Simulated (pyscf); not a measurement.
Thermochemistry of product channels of B–Cl [singlet] + BH₃ on the singlet surface, in kcal/mol, from ωB97M-D3(BJ)/def2-TZVP energies (ideal gas, 1 atm, RRHO with modes under 100 cm⁻¹ raised to 100, one conformer, R ln 2 for rigid chiral ones). Single points on ωB97X-D3(BJ)/def2-SVP structures (PySCF, gas phase).

```tsv
products	ΔE	ΔH(298 K)	ΔG(900 K)	ΔG(1200 K)
H₂B–BH–Cl	-61.1	-59.1	-33.3	-25.2
BH [singlet] + H₂B–Cl	(withheld)	+20.9	+19.7	+19.2
```

One entry is withheld; supply it.


- BH [singlet] + H₂B–Cl, ΔE: +21.7

These are energies of the channels, which say nothing of barriers.
